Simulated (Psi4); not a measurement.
# wB97X-V/def2-SVPD run of C2H6S (ethanethiol)

What is the vertical electron affinity of C2H6S (ethanethiol) at wB97X-V/def2-SVPD? Input form: a Python script.

The results are computed with Psi4 1.11.

1 further run of the same task is left out (set aside as unsound or not needed).

## Step 1: The system as given

C2H6S has 9 atoms, charge 0, and is taken as a singlet. As SMILES, `CCS`. Geometry: relaxed at PBE0-D4/def2-TZVP. This is one conformer, not always the lowest.

Bond lengths: C1–C2 1.514 Å, C2–S3 1.813 Å, C1–H4 1.091 Å, C1–H5 1.094 Å, C1–H6 1.093 Å, C2–H7 1.093 Å, C2–H8 1.092 Å, S3–H9 1.343 Å. Some angles: C1–C2–S3 114.1°, C1–C2–H7 110.8°, C1–C2–H8 111.5°, S3–C2–H7 104.0°, S3–C2–H8 109.1°, C2–C1–H4 111.0°, C2–C1–H5 110.6°, C2–C1–H6 111.0°, C2–S3–H9 96.8°, H7–C2–H8 106.9°.

## Step 2: A single-point energy at wB97X-V/def2-SVPD

calc.py reads:

```python
import psi4

psi4.set_memory(1600000000)
psi4.set_num_threads(1)
psi4.core.set_output_file('psi4.out', False)

geom = psi4.geometry("""
C     -1.28701687     0.66627964    -1.10006627
C      1.20851765    -0.41933023    -0.21724292
S      1.01886474    -2.13949123     2.73904463
H     -2.71168140    -0.81343261    -1.28316183
H     -1.06625907     1.59576033    -2.93359194
H     -1.99974598     2.06838083     0.23731181
H      1.91837437    -1.81498746    -1.56354050
H      2.65313768     1.04396030    -0.05355484
H      0.26580888    -0.18717737     4.17480185
units au
symmetry c1
""")

psi4.set_options({
    'basis': 'def2-SVPD',
    'puream': True,
    'e_convergence': 1e-09,
    'd_convergence': 1e-08,
    'scf_type': 'pk',
    'dft_radial_points': 99,
    'dft_spherical_points': 590,
})

energy_value = psi4.energy('wb97x-v', molecule=geom)
print(f'wb97x-v energy: {energy_value:.10f} Eh')
```

On the command line:

```sh
$ python calc.py
```

psi4.out:

```text
[...]
  Running in c1 symmetry.
[...]
  Nuclear repulsion =  107.631681090954430
[...]
  Multiplicity = 1
[...]
  Nalpha       = 17
  Nbeta        = 17
[...]
    Number of basis functions: 115
[...]
   @RKS iter   1:  -477.64310604133289   -2.96672e-01   3.88726e-03 DIIS/ADIIS
[...]
   @RKS iter  11:  -477.75754628928831   -1.73372e-11   6.71144e-09 DIIS
[...]
    Orbital Energies [Eh]
    ---------------------
    Doubly Occupied:
       1A    -88.846814     2A    -10.318739     3A    -10.285299
       4A     -8.041813     5A     -6.004169     6A     -6.000131
       7A     -5.993253     8A     -0.936829     9A     -0.831160
      10A     -0.727030    11A     -0.586654    12A     -0.548471
      13A     -0.519586    14A     -0.484048    15A     -0.460542
      16A     -0.424442    17A     -0.338935
[...]
  @RKS Final Energy:  -477.75754628928831
   => Energetics <=
    Nuclear Repulsion Energy =            107.6316810909544301
    One-Electron Energy =                -869.1946147887955476
    Two-Electron Energy =                 311.7502797554405447
    DFT Exchange-Correlation Energy =     -28.0811106836073563
    Empirical Dispersion Energy =           0.0000000000000000
    VV10 Nonlocal Energy =                  0.1362183367196061
    Total Energy =                       -477.7575462892883138
[...]
 Multipole Moments:
 ------------------------------------------------------------------------------------
     Multipole            Electronic (a.u.)      Nuclear  (a.u.)        Total (a.u.)
 ------------------------------------------------------------------------------------
 L = 1.  Multiply by 2.5417464519 to convert [e a0] to [Debye]
 Dipole X            :          1.8455486           -1.9318970           -0.0863484
 Dipole Y            :         -3.4187120            3.9724751            0.5537631
 Dipole Z            :          3.6553384           -4.0584054           -0.4030670
 Magnitude           :                                                    0.6903424
[...]
```

On the terminal:

```text
wb97x-v energy: -477.7575462893 Eh
```

Wall time 91 s (1 thread of AMD EPYC 9R45 (Zen 5), shared host); peak memory 0.87 GiB.

## Step 3: The doublet anion

run.py reads:

```python
import psi4

psi4.set_memory(1600000000)
psi4.set_num_threads(1)
psi4.set_output_file('c2h6s.out', False)

mol = psi4.geometry("""
-1 2
C
C 1 1.514004
S 2 1.812736 1 114.11329
H 1 1.091279 2 110.95985 3 -56.69024
H 1 1.094065 4 108.51842 2 121.65591
H 1 1.092524 4 107.83743 5 116.53919
H 2 1.092757 1 110.80061 4 60.30991
H 2 1.091561 7 106.88419 1 -121.64498
H 3 1.342903 2 96.79823 8 63.31623
symmetry c1
""")

psi4.set_options({
    'reference': 'uks',
    'puream': True,
    'e_convergence': 1e-09,
    'd_convergence': 1e-08,
    'scf_type': 'pk',
    'dft_radial_points': 99,
    'dft_spherical_points': 590,
    'maxiter': 100,
})

E = psi4.energy('wb97x-v/def2-SVPD')
print(f'wb97x-v/def2-SVPD energy: {E:.10f} Eh')
```

On the command line:

```sh
$ python run.py
```

c2h6s.out:

```text
[...]
  Running in c1 symmetry.
[...]
  Nuclear repulsion =  107.631661634844804
[...]
  Multiplicity = 2
[...]
  Nalpha       = 18
  Nbeta        = 17
[...]
    Number of basis functions: 115
[...]
   @UKS iter   1:  -477.39291636929266   -4.64844e-02   5.53325e-03 ADIIS/DIIS
[...]
   @UKS iter  32:  -477.68642439684999   -5.51950e-11   8.81091e-09 DIIS
[...]
   @S^2 Observed:                7.511620382E-01
[...]
    Orbital Energies [Eh]
    ---------------------
    Alpha Occupied:
       1A    -88.660152     2A    -10.144824     3A    -10.120687
       4A     -7.855985     5A     -5.817696     6A     -5.814318
       7A     -5.808173     8A     -0.763954     9A     -0.659289
      10A     -0.556570    11A     -0.416717    12A     -0.383590
      13A     -0.348696    14A     -0.316741    15A     -0.290769
      16A     -0.250372    17A     -0.161214    18A      0.068274
    Alpha Virtual:
      19A      0.206656    20A      0.223445    21A      0.229157
      22A      0.242595    23A      0.277927    24A      0.311589
      25A      0.320715    26A      0.328689    27A      0.333139
[...]
  @UKS Final Energy:  -477.68642439684999
   => Energetics <=
    Nuclear Repulsion Energy =            107.6316616348448036
    One-Electron Energy =                -875.0966839255202103
    Two-Electron Energy =                 317.7590055617160374
    DFT Exchange-Correlation Energy =     -28.1179840438459934
    Empirical Dispersion Energy =           0.0000000000000000
    VV10 Nonlocal Energy =                  0.1375763759553222
    Total Energy =                       -477.6864243968499864
[...]
 Multipole Moments:
 ------------------------------------------------------------------------------------
     Multipole            Electronic (a.u.)      Nuclear  (a.u.)        Total (a.u.)
 ------------------------------------------------------------------------------------
 L = 1.  Multiply by 2.5417464519 to convert [e a0] to [Debye]
 Dipole X            :          2.5383594           -0.9444414            1.5939180
 Dipole Y            :         -3.1826970            3.9161308            0.7334337
 Dipole Z            :          4.1169780           -4.4447047           -0.3277267
 Magnitude           :                                                    1.7849102
[...]
```

Standard output:

```text
wb97x-v/def2-SVPD energy: -477.6864243968 Eh
```

Wall time 4.7 min (1 thread of AMD EPYC 9R45 (Zen 5), shared host); peak memory 0.87 GiB.

## Step 4: Results

Level: wB97X-V/def2-SVPD.

| quantity | value |
| --- | --- |
| singlet C2H6S: total energy | -477.75755 Eh |
| singlet C2H6S: dipole moment | 1.75 D |
| singlet C2H6S: HOMO energy | -9.22 eV |
| singlet C2H6S: LUMO energy | 2.00 eV |
| singlet C2H6S: HOMO–LUMO gap | 11.22 eV |
| doublet anion: total energy | -477.68642 Eh |
| doublet anion: HOMO energy (highest over α and β) | 1.86 eV |
| doublet anion: LUMO energy (lowest over α and β) | 5.62 eV |
| doublet anion: ⟨S²⟩ | 0.751 |
| vertical electron affinity (to the doublet anion) | -1.935 eV |

What this shows: The anion lies 1.94 eV (45 kcal/mol) above the neutral: the electron isn't bound at this level, and such a value depends on the basis. The HOMO (doublet anion) lies at positive energy, 1.86 eV; only total energies tell whether the electron is bound.
